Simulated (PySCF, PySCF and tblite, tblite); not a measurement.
# C₄H₉F: conformers and averaged spectra, part 2 of 4

PySCF and tblite. Atoms count from 0.

### Step 9. Shieldings, conformer 1: PBE0/pcSseg-1

The job: settings as JSON, then the geometry in Å.

```
{"job": {"xc": "PBE0", "basis": "pcSseg-1", "kind": "nmr", "pop": true}, "charge": 0, "multiplicity": 1}
C      1.920281    -0.353455    -0.098686
C      0.621776     0.415181     0.079067
C     -0.614935    -0.404745    -0.261129
C     -1.910459     0.332659    -0.021569
F     -2.028318     0.679155     1.305629
H      2.794214     0.264640     0.156542
H      2.047084    -0.695149    -1.138893
H      1.946205    -1.246964     0.545643
H      0.635977     1.324789    -0.547818
H      0.529979     0.766988     1.119620
H     -0.623185    -1.334243     0.335057
H     -0.588598    -0.717669    -1.320263
H     -1.951874     1.260346    -0.621113
H     -2.778824    -0.292005    -0.293654
```

What it wrote:

```text
coarse grid: 11016 points
cycle   1  E = -257.2778144554  dE =  2.668e-01  |g| = 5.077e-01  |ddm| = 2.985e+00
cycle   2  E = -257.2516021712  dE =  2.621e-02  |g| = 6.683e-01  |ddm| = 8.232e-01
cycle   3  E = -257.3288550641  dE = -7.725e-02  |g| = 5.161e-02  |ddm| = 4.634e-01
cycle   4  E = -257.3292308871  dE = -3.758e-04  |g| = 2.612e-02  |ddm| = 4.670e-02
cycle   5  E = -257.3293769273  dE = -1.460e-04  |g| = 3.860e-03  |ddm| = 2.146e-02
cycle   6  E = -257.3293798308  dE = -2.903e-06  |g| = 1.246e-03  |ddm| = 3.651e-03
final grid: 104784 points
cycle   7  E = -257.3664620956  dE = -3.049e-05  |g| = 7.974e-03  |ddm| = 2.002e-02
cycle   8  E = -257.3664542093  dE =  7.886e-06  |g| = 1.023e-02  |ddm| = 1.334e-02
cycle   9  E = -257.3664772774  dE = -2.307e-05  |g| = 8.030e-04  |ddm| = 7.289e-03
cycle  10  E = -257.3664773771  dE = -9.968e-08  |g| = 1.968e-04  |ddm| = 6.704e-04
cycle  11  E = -257.3664773829  dE = -5.835e-09  |g| = 4.131e-05  |ddm| = 1.313e-04
cycle  12  E = -257.3664773833  dE = -3.650e-10  |g| = 1.311e-05  |ddm| = 3.807e-05
converged SCF energy = -257.3664773833

GIAO shielding tensors (ppm)
atom      isotropic    diamagn.    paramagn.     s11        s22        s33       span
  0 C      168.149     245.615     -77.466    157.476    161.532    185.439     27.962
  1 C      162.296     247.726     -85.430    147.068    169.623    170.198     23.130
  2 C      148.029     249.425    -101.396    134.058    145.937    164.093     30.036
  3 C      100.085     240.359    -140.274     65.168     83.935    151.151     85.983
  4 F      420.450     473.727     -53.277    375.709    432.458    453.185     77.476
  5 H       29.983      28.051       1.933     25.478     27.344     37.128     11.651
  6 H       30.390      29.175       1.215     26.482     28.363     36.325      9.843
  7 H       30.374      29.253       1.121     26.283     28.474     36.366     10.082
  8 H       30.236      31.379      -1.142     25.476     29.453     35.779     10.303
  9 H       29.510      31.190      -1.679     24.134     30.155     34.241     10.107
 10 H       29.642      31.342      -1.700     25.709     29.142     34.076      8.367
 11 H       30.262      31.498      -1.235     26.360     29.225     35.202      8.842
 12 H       26.982      28.400      -1.417     22.743     27.117     31.087      8.344
 13 H       26.666      27.372      -0.707     22.195     26.819     30.982      8.787
```

Run time: 13 s. Hardware: 1 thread of Arm Neoverse V1, shared host; peak memory 0.66 GiB.

In short: HOMO -9.06 eV, LUMO 1.55 eV; dipole 1.76 D.

The fields below are evaluated on a grid from the run's orbitals.

Frontier orbitals at PBE0/pcSseg-1, with the share of their density that lies nearest to each atom:

```csv
orbital,energy (eV),lies on
HOMO,-9.06,"F4 21 %; H13 18 %; C1, C2 about 12 % each"
LUMO,1.55,"H11 19 %; H6, H8 about 12 % each; H10, H12, H13 about 8 % each"
```

ELF in a plane through or near 6 of the atoms.

Values, 10 rows by 14 columns:
```
0.00 0.00 0.00 0.00 0.00 0.00 0.00 0.00 0.00 0.00 0.00 0.00 0.00 0.00
0.00 0.00 0.00 0.00 0.00 0.00 0.00 0.00 0.00 0.00 0.00 0.00 0.00 0.00
0.00 0.00 0.00 0.05 0.00 0.02 0.18 0.10 0.00 0.01 0.02 0.00 0.00 0.00
0.00 0.00 0.74 0.99 0.48 0.16 0.75 0.49 0.01 0.14 0.15 0.03 0.00 0.00
0.00 0.00 0.92 1.00 0.87 0.76 0.31 0.50 0.15 0.42 0.30 0.03 0.00 0.00
0.00 0.00 0.10 0.44 0.41 0.65 0.58 0.58 0.71 0.14 0.92 0.88 0.08 0.00
0.00 0.00 0.02 0.19 0.68 0.34 0.07 0.49 0.45 0.45 1.00 1.00 0.18 0.00
0.00 0.00 0.00 0.04 0.12 0.03 0.02 0.32 0.23 0.02 0.61 0.67 0.00 0.00
0.00 0.00 0.00 0.00 0.00 0.00 0.00 0.02 0.02 0.00 0.00 0.00 0.00 0.00
0.00 0.00 0.00 0.00 0.00 0.00 0.00 0.00 0.00 0.00 0.00 0.00 0.00 0.00
```
The map spans 10.7 Å across and 7.8 Å up, centred on the molecule. Atoms in the plane (x, y in Å): C0 (-2.0, -0.1), C1 (-0.6, 0.5), C2 (0.5, -0.5), C3 (1.9, 0.1), H5 (-2.7, 0.7), H13 (2.7, -0.7).

log10 of the density (e/Å³) in the same plane.

Ten even steps from '0' (-4.0) to '9' (1.4):
```
0000000000000000000000000000
0000000000000000000000000000
0000000000122211000000000000
0000001111223322111110000000
0000122223344443233332100000
0001234444455554344544310000
0012355555567664455654421000
0013466766677765566665431000
0013467777779876667765432000
0013466788778777779976532100
0012456799777778778876543100
0012345677666789777777643100
0002345666655677766676543100
0001234555544566655555542100
0000123444334555544444321000
0000012233223344433222210000
0000001111112233221111000000
0000000000011122211000000000
0000000000000000000000000000
0000000000000000000000000000
```
The map spans 10.7 Å across and 7.8 Å up, centred on the molecule. Atoms in the plane (x, y in Å): C0 (-2.0, -0.1), C1 (-0.6, 0.5), C2 (0.5, -0.5), C3 (1.9, 0.1), H5 (-2.7, 0.7), H13 (2.7, -0.7).

On the surface of density 0.002 e/bohr³ the electrostatic potential runs from -1.14 V near F4 to 0.84 V near H13.

### Step 10. Single-point energy, conformer 1: PBE0/def2-TZVP

Changed since step 9:

```diff
@@ -1,2 +1,2 @@
-{"job": {"xc": "PBE0", "basis": "pcSseg-1", "kind": "nmr", "pop": true}, "charge": 0, "multiplicity": 1}
+{"job": {"xc": "PBE0", "basis": "def2-TZVP", "kind": "sp"}, "charge": 0, "multiplicity": 1}
 C      1.920281    -0.353455    -0.098686
```

What it wrote:

```text
coarse grid: 11016 points
cycle   1  E = -257.4459298486  dE =  2.600e-01  |g| = 5.295e-01  |ddm| = 2.434e+00
cycle   2  E = -257.4096647598  dE =  3.627e-02  |g| = 7.276e-01  |ddm| = 9.973e-01
cycle   3  E = -257.5007775574  dE = -9.111e-02  |g| = 6.292e-02  |ddm| = 6.134e-01
cycle   4  E = -257.5013051268  dE = -5.276e-04  |g| = 3.225e-02  |ddm| = 5.469e-02
cycle   5  E = -257.5015217207  dE = -2.166e-04  |g| = 4.839e-03  |ddm| = 2.516e-02
cycle   6  E = -257.5015263957  dE = -4.675e-06  |g| = 1.394e-03  |ddm| = 4.083e-03
final grid: 104784 points
cycle   7  E = -257.4952038675  dE = -7.009e-05  |g| = 7.721e-03  |ddm| = 5.325e-02
cycle   8  E = -257.4951970741  dE =  6.793e-06  |g| = 9.558e-03  |ddm| = 1.144e-02
cycle   9  E = -257.4952176405  dE = -2.057e-05  |g| = 9.096e-04  |ddm| = 6.523e-03
cycle  10  E = -257.4952177441  dE = -1.037e-07  |g| = 3.435e-04  |ddm| = 9.527e-04
cycle  11  E = -257.4952177630  dE = -1.891e-08  |g| = 5.297e-05  |ddm| = 2.701e-04
cycle  12  E = -257.4952177636  dE = -5.224e-10  |g| = 2.154e-05  |ddm| = 5.063e-05
converged SCF energy = -257.4952177636
```

It took 7.4 s on 1 thread of Arm Neoverse V1, shared host; peak memory 0.87 GiB.

In short: HOMO -9.04 eV, LUMO 1.26 eV; dipole 1.68 D.

### Step 11. Shieldings, conformer 2: PBE0/pcSseg-1

The job: settings as JSON, then the geometry in Å.

```
{"job": {"xc": "PBE0", "basis": "pcSseg-1", "kind": "nmr", "pop": false}, "charge": 0, "multiplicity": 1}
C      1.949049     0.167034     0.006251
C      0.503152     0.588079    -0.201955
C     -0.483931    -0.557842    -0.030171
C     -1.919059    -0.134918    -0.237699
F     -2.765043    -1.204239    -0.072249
H      2.104530    -0.238128     1.018987
H      2.639945     1.013663    -0.124012
H      2.243114    -0.617027    -0.709816
H      0.387569     1.023257    -1.210717
H      0.249764     1.398874     0.504321
H     -0.388825    -0.992487     0.979819
H     -0.250646    -1.369657    -0.740620
H     -2.204976     0.651165     0.483982
H     -2.065321     0.271755    -1.254796
```

What it wrote:

```text
coarse grid: 11016 points
cycle   1  E = -257.2788514205  dE =  2.648e-01  |g| = 5.002e-01  |ddm| = 2.986e+00
cycle   2  E = -257.2573206049  dE =  2.153e-02  |g| = 6.436e-01  |ddm| = 8.186e-01
cycle   3  E = -257.3278157077  dE = -7.050e-02  |g| = 5.022e-02  |ddm| = 4.541e-01
cycle   4  E = -257.3281733021  dE = -3.576e-04  |g| = 2.579e-02  |ddm| = 4.654e-02
cycle   5  E = -257.3283173920  dE = -1.441e-04  |g| = 3.761e-03  |ddm| = 2.197e-02
cycle   6  E = -257.3283201030  dE = -2.711e-06  |g| = 1.387e-03  |ddm| = 3.707e-03
final grid: 104784 points
cycle   7  E = -257.3654754602  dE = -3.060e-05  |g| = 8.204e-03  |ddm| = 2.038e-02
cycle   8  E = -257.3654667150  dE =  8.745e-06  |g| = 1.057e-02  |ddm| = 1.440e-02
cycle   9  E = -257.3654918080  dE = -2.509e-05  |g| = 8.853e-04  |ddm| = 7.872e-03
cycle  10  E = -257.3654919299  dE = -1.219e-07  |g| = 1.826e-04  |ddm| = 7.528e-04
cycle  11  E = -257.3654919347  dE = -4.766e-09  |g| = 4.497e-05  |ddm| = 1.210e-04
cycle  12  E = -257.3654919351  dE = -4.329e-10  |g| = 1.460e-05  |ddm| = 4.151e-05
converged SCF energy = -257.3654919351

GIAO shielding tensors (ppm)
atom      isotropic    diamagn.    paramagn.     s11        s22        s33       span
  0 C      168.114     245.579     -77.466    157.375    161.517    185.449     28.074
  1 C      164.718     248.689     -83.971    158.398    164.387    171.370     12.972
  2 C      148.470     248.598    -100.128    125.382    149.542    170.486     45.103
  3 C       99.450     243.349    -143.899     59.286     80.848    158.216     98.930
  4 F      413.579     469.459     -55.880    385.049    400.226    455.462     70.413
  5 H       30.295      29.290       1.005     26.250     28.391     36.244      9.993
  6 H       30.020      28.036       1.984     25.571     27.311     37.177     11.605
  7 H       30.295      29.144       1.151     26.251     28.392     36.243      9.992
  8 H       30.324      31.422      -1.098     25.456     29.746     35.770     10.314
  9 H       30.324      31.607      -1.283     25.456     29.746     35.770     10.314
 10 H       29.717      31.369      -1.652     25.998     29.529     33.623      7.625
 11 H       29.716      31.197      -1.481     25.996     29.527     33.625      7.628
 12 H       26.961      28.912      -1.951     22.647     28.577     29.658      7.011
 13 H       26.956      28.781      -1.825     22.640     28.573     29.655      7.015
```

Wall time 8 s (1 thread of Arm Neoverse V1, shared host); peak memory 0.66 GiB.

In short: HOMO -9.16 eV, LUMO 1.41 eV; dipole 1.97 D.

### Step 12. Single-point energy, conformer 2: PBE0/def2-TZVP

Changed since step 11:

```diff
@@ -1,2 +1,2 @@
-{"job": {"xc": "PBE0", "basis": "pcSseg-1", "kind": "nmr", "pop": false}, "charge": 0, "multiplicity": 1}
+{"job": {"xc": "PBE0", "basis": "def2-TZVP", "kind": "sp"}, "charge": 0, "multiplicity": 1}
 C      1.949049     0.167034     0.006251
```

What it wrote:

```text
coarse grid: 11016 points
cycle   1  E = -257.4470881123  dE =  2.579e-01  |g| = 5.210e-01  |ddm| = 2.469e+00
cycle   2  E = -257.4169330298  dE =  3.016e-02  |g| = 6.992e-01  |ddm| = 1.288e+00
cycle   3  E = -257.4996174895  dE = -8.268e-02  |g| = 6.143e-02  |ddm| = 8.239e-01
cycle   4  E = -257.5001157418  dE = -4.983e-04  |g| = 3.206e-02  |ddm| = 5.455e-02
cycle   5  E = -257.5003326930  dE = -2.170e-04  |g| = 4.692e-03  |ddm| = 2.526e-02
cycle   6  E = -257.5003370462  dE = -4.353e-06  |g| = 1.544e-03  |ddm| = 3.711e-03
final grid: 104784 points
cycle   7  E = -257.4947852496  dE = -7.024e-05  |g| = 7.846e-03  |ddm| = 5.596e-02
cycle   8  E = -257.4947780551  dE =  7.194e-06  |g| = 9.701e-03  |ddm| = 1.199e-02
cycle   9  E = -257.4947998348  dE = -2.178e-05  |g| = 9.893e-04  |ddm| = 6.612e-03
cycle  10  E = -257.4947999673  dE = -1.325e-07  |g| = 3.292e-04  |ddm| = 1.385e-03
cycle  11  E = -257.4947999838  dE = -1.646e-08  |g| = 5.413e-05  |ddm| = 3.028e-04
cycle  12  E = -257.4947999844  dE = -5.596e-10  |g| = 2.336e-05  |ddm| = 4.759e-05
converged SCF energy = -257.4947999844
```

Wall time 7.5 s (1 thread of Arm Neoverse V1, shared host); peak memory 0.89 GiB.

Key values: HOMO -9.16 eV, LUMO 1.10 eV; dipole 1.91 D.

### Step 13. Shieldings, conformer 3: PBE0/pcSseg-1

The job: settings as JSON, then the geometry in Å.

```
{"job": {"xc": "PBE0", "basis": "pcSseg-1", "kind": "nmr", "pop": false}, "charge": 0, "multiplicity": 1}
C     -1.539175     0.510578    -0.288442
C     -0.739042    -0.702353     0.167351
C      0.761798    -0.609976    -0.087651
C      1.450137     0.494398     0.681834
F      2.808467     0.431759     0.484457
H     -1.372745     0.718430    -1.357921
H     -1.271701     1.421440     0.269567
H     -2.618540     0.350087    -0.146350
H     -1.121364    -1.600520    -0.344475
H     -0.915302    -0.878450     1.243820
H      0.957246    -0.464562    -1.164368
H      1.246793    -1.559902     0.191318
H      1.103167     1.492172     0.362358
H      1.249585     0.396423     1.764550
```

What it wrote:

```text
coarse grid: 11016 points
cycle   1  E = -257.2780685333  dE =  2.632e-01  |g| = 4.986e-01  |ddm| = 2.977e+00
cycle   2  E = -257.2581527007  dE =  1.992e-02  |g| = 6.364e-01  |ddm| = 7.976e-01
cycle   3  E = -257.3266836107  dE = -6.853e-02  |g| = 4.919e-02  |ddm| = 4.377e-01
cycle   4  E = -257.3270025125  dE = -3.189e-04  |g| = 2.641e-02  |ddm| = 4.524e-02
cycle   5  E = -257.3271525291  dE = -1.500e-04  |g| = 3.537e-03  |ddm| = 2.191e-02
cycle   6  E = -257.3271550222  dE = -2.493e-06  |g| = 1.112e-03  |ddm| = 3.320e-03
final grid: 104784 points
cycle   7  E = -257.3642053132  dE = -2.982e-05  |g| = 8.252e-03  |ddm| = 1.921e-02
cycle   8  E = -257.3641955312  dE =  9.782e-06  |g| = 1.088e-02  |ddm| = 1.386e-02
cycle   9  E = -257.3642215094  dE = -2.598e-05  |g| = 8.941e-04  |ddm| = 7.784e-03
cycle  10  E = -257.3642216339  dE = -1.246e-07  |g| = 1.950e-04  |ddm| = 7.380e-04
cycle  11  E = -257.3642216397  dE = -5.776e-09  |g| = 3.752e-05  |ddm| = 1.300e-04
cycle  12  E = -257.3642216400  dE = -2.908e-10  |g| = 1.357e-05  |ddm| = 3.784e-05
converged SCF energy = -257.3642216400

GIAO shielding tensors (ppm)
atom      isotropic    diamagn.    paramagn.     s11        s22        s33       span
  0 C      169.707     247.454     -77.748    156.463    168.444    184.213     27.750
  1 C      163.943     247.252     -83.309    157.702    163.594    170.533     12.832
  2 C      151.084     247.632     -96.549    136.054    149.814    167.383     31.330
  3 C      100.055     244.846    -144.792     60.219     80.853    159.092     98.873
  4 F      418.758     469.475     -50.717    384.639    417.334    454.303     69.664
  5 H       30.522      29.896       0.625     26.745     28.430     36.390      9.645
  6 H       30.481      30.351       0.130     25.755     29.757     35.931     10.176
  7 H       30.176      28.478       1.697     25.750     27.475     37.303     11.552
  8 H       29.787      30.183      -0.397     24.569     28.582     36.209     11.640
  9 H       30.092      30.756      -0.664     25.670     28.990     35.617      9.947
 10 H       29.668      30.820      -1.152     26.391     28.812     33.800      7.409
 11 H       29.517      30.020      -0.503     25.316     28.432     34.802      9.487
 12 H       26.697      29.826      -3.129     21.626     28.143     30.320      8.695
 13 H       27.084      29.269      -2.184     22.738     28.721     29.794      7.056
```

Run time: 8.1 s. Hardware: 1 thread of Arm Neoverse V1, shared host; peak memory 0.66 GiB.

In short: HOMO -8.97 eV, LUMO 1.33 eV; dipole 1.99 D.

### Step 14. Single-point energy, conformer 3: PBE0/def2-TZVP

Changed since step 13:

```diff
@@ -1,2 +1,2 @@
-{"job": {"xc": "PBE0", "basis": "pcSseg-1", "kind": "nmr", "pop": false}, "charge": 0, "multiplicity": 1}
+{"job": {"xc": "PBE0", "basis": "def2-TZVP", "kind": "sp"}, "charge": 0, "multiplicity": 1}
 C     -1.539175     0.510578    -0.288442
```

What it wrote:

```text
coarse grid: 11016 points
cycle   1  E = -257.4468199695  dE =  2.560e-01  |g| = 5.193e-01  |ddm| = 2.460e+00
cycle   2  E = -257.4184599703  dE =  2.836e-02  |g| = 6.920e-01  |ddm| = 1.174e+00
cycle   3  E = -257.4990130106  dE = -8.055e-02  |g| = 6.050e-02  |ddm| = 7.362e-01
cycle   4  E = -257.4994628625  dE = -4.499e-04  |g| = 3.281e-02  |ddm| = 5.369e-02
cycle   5  E = -257.4996894295  dE = -2.266e-04  |g| = 4.480e-03  |ddm| = 2.709e-02
cycle   6  E = -257.4996935520  dE = -4.122e-06  |g| = 1.218e-03  |ddm| = 3.933e-03
final grid: 104784 points
cycle   7  E = -257.4933813057  dE = -7.073e-05  |g| = 7.988e-03  |ddm| = 5.151e-02
cycle   8  E = -257.4933728335  dE =  8.472e-06  |g| = 1.018e-02  |ddm| = 1.224e-02
cycle   9  E = -257.4933959838  dE = -2.315e-05  |g| = 1.070e-03  |ddm| = 7.074e-03
cycle  10  E = -257.4933961394  dE = -1.556e-07  |g| = 3.374e-04  |ddm| = 1.328e-03
cycle  11  E = -257.4933961576  dE = -1.826e-08  |g| = 5.138e-05  |ddm| = 3.091e-04
cycle  12  E = -257.4933961582  dE = -5.433e-10  |g| = 1.828e-05  |ddm| = 5.752e-05
converged SCF energy = -257.4933961582
```

Wall time 7.4 s (1 thread of Arm Neoverse V1, shared host); peak memory 0.89 GiB.

This run: HOMO -8.96 eV, LUMO 1.07 eV; dipole 1.94 D.

### Step 15. Shieldings, conformer 4: PBE0/pcSseg-1

The job: settings as JSON, then the geometry in Å.

```
{"job": {"xc": "PBE0", "basis": "pcSseg-1", "kind": "nmr", "pop": false}, "charge": 0, "multiplicity": 1}
C      1.418301     0.128552    -0.696271
C      0.833375    -0.233490     0.660911
C     -0.640510    -0.627863     0.632458
C     -1.566387     0.467134     0.154897
F     -1.409717     1.597664     0.925233
H      1.293265    -0.691928    -1.421825
H      2.495127     0.340852    -0.619686
H      0.943379     1.025757    -1.122449
H      0.952255     0.616113     1.353602
H      1.407577    -1.066915     1.098788
H     -0.956048    -0.938110     1.642735
H     -0.790579    -1.504233    -0.023662
H     -1.360424     0.740199    -0.895237
H     -2.620293     0.145794     0.221080
```

What it wrote:

```text
coarse grid: 11016 points
cycle   1  E = -257.2761070494  dE =  2.640e-01  |g| = 5.064e-01  |ddm| = 2.980e+00
cycle   2  E = -257.2505685715  dE =  2.554e-02  |g| = 6.645e-01  |ddm| = 8.333e-01
cycle   3  E = -257.3269461084  dE = -7.638e-02  |g| = 5.096e-02  |ddm| = 4.711e-01
cycle   4  E = -257.3272928255  dE = -3.467e-04  |g| = 2.651e-02  |ddm| = 4.613e-02
cycle   5  E = -257.3274412107  dE = -1.484e-04  |g| = 3.879e-03  |ddm| = 2.173e-02
cycle   6  E = -257.3274442459  dE = -3.035e-06  |g| = 9.529e-04  |ddm| = 3.600e-03
final grid: 104784 points
cycle   7  E = -257.3654834322  dE = -3.362e-05  |g| = 8.312e-03  |ddm| = 2.104e-02
cycle   8  E = -257.3654744081  dE =  9.024e-06  |g| = 1.072e-02  |ddm| = 1.412e-02
cycle   9  E = -257.3655002079  dE = -2.580e-05  |g| = 8.325e-04  |ddm| = 7.669e-03
cycle  10  E = -257.3655003095  dE = -1.016e-07  |g| = 2.395e-04  |ddm| = 7.195e-04
cycle  11  E = -257.3655003182  dE = -8.706e-09  |g| = 3.989e-05  |ddm| = 1.677e-04
cycle  12  E = -257.3655003185  dE = -3.232e-10  |g| = 1.376e-05  |ddm| = 4.147e-05
converged SCF energy = -257.3655003185

GIAO shielding tensors (ppm)
atom      isotropic    diamagn.    paramagn.     s11        s22        s33       span
  0 C      172.039     247.458     -75.418    157.577    172.964    185.577     28.000
  1 C      165.981     246.346     -80.365    155.373    167.449    175.120     19.747
  2 C      151.048     248.756     -97.708    141.192    154.045    157.907     16.715
  3 C      104.866     242.242    -137.377     65.591     83.170    165.837    100.246
  4 F      428.124     473.651     -45.526    381.587    441.327    461.459     79.872
  5 H       30.753      29.955       0.798     26.793     28.367     37.099     10.306
  6 H       30.152      28.524       1.628     25.762     27.399     37.294     11.531
  7 H       30.008      30.344      -0.336     25.268     29.340     35.416     10.149
  8 H       29.525      30.340      -0.816     25.259     28.564     34.751      9.492
  9 H       29.983      30.000      -0.018     24.422     28.867     36.660     12.238
 10 H       29.273      29.829      -0.556     24.773     27.684     35.361     10.588
 11 H       30.359      30.995      -0.636     26.367     28.778     35.933      9.565
 12 H       26.724      29.563      -2.839     23.317     26.913     29.942      6.625
 13 H       26.848      27.804      -0.956     22.321     26.788     31.435      9.114
```

It took 8.2 s on 1 thread of Arm Neoverse V1, shared host; peak memory 0.66 GiB.

In short: HOMO -9.01 eV, LUMO 1.41 eV; dipole 1.74 D.

### Step 16. Single-point energy, conformer 4: PBE0/def2-TZVP

Changed since step 15:

```diff
@@ -1,2 +1,2 @@
-{"job": {"xc": "PBE0", "basis": "pcSseg-1", "kind": "nmr", "pop": false}, "charge": 0, "multiplicity": 1}
+{"job": {"xc": "PBE0", "basis": "def2-TZVP", "kind": "sp"}, "charge": 0, "multiplicity": 1}
 C      1.418301     0.128552    -0.696271
```

What it wrote:

```text
coarse grid: 11016 points
cycle   1  E = -257.4437274689  dE =  2.575e-01  |g| = 5.286e-01  |ddm| = 2.441e+00
cycle   2  E = -257.4080603786  dE =  3.567e-02  |g| = 7.244e-01  |ddm| = 9.802e-01
cycle   3  E = -257.4984591326  dE = -9.040e-02  |g| = 6.209e-02  |ddm| = 6.039e-01
cycle   4  E = -257.4989493229  dE = -4.902e-04  |g| = 3.262e-02  |ddm| = 5.514e-02
cycle   5  E = -257.4991681931  dE = -2.189e-04  |g| = 5.018e-03  |ddm| = 2.708e-02
cycle   6  E = -257.4991733604  dE = -5.167e-06  |g| = 1.112e-03  |ddm| = 4.954e-03
final grid: 104784 points
cycle   7  E = -257.4940614052  dE = -7.291e-05  |g| = 8.184e-03  |ddm| = 5.231e-02
cycle   8  E = -257.4940535924  dE =  7.813e-06  |g| = 1.013e-02  |ddm| = 1.294e-02
cycle   9  E = -257.4940771800  dE = -2.359e-05  |g| = 9.620e-04  |ddm| = 7.242e-03
cycle  10  E = -257.4940772983  dE = -1.183e-07  |g| = 3.618e-04  |ddm| = 1.036e-03
cycle  11  E = -257.4940773184  dE = -2.006e-08  |g| = 6.136e-05  |ddm| = 2.919e-04
cycle  12  E = -257.4940773192  dE = -7.520e-10  |g| = 1.755e-05  |ddm| = 6.673e-05
converged SCF energy = -257.4940773192
```

Run time: 7.7 s. Hardware: 1 thread of Arm Neoverse V1, shared host; peak memory 0.86 GiB.

Key values: HOMO -9.00 eV, LUMO 1.16 eV; dipole 1.68 D.

(Part 2 of 4 ends here.)
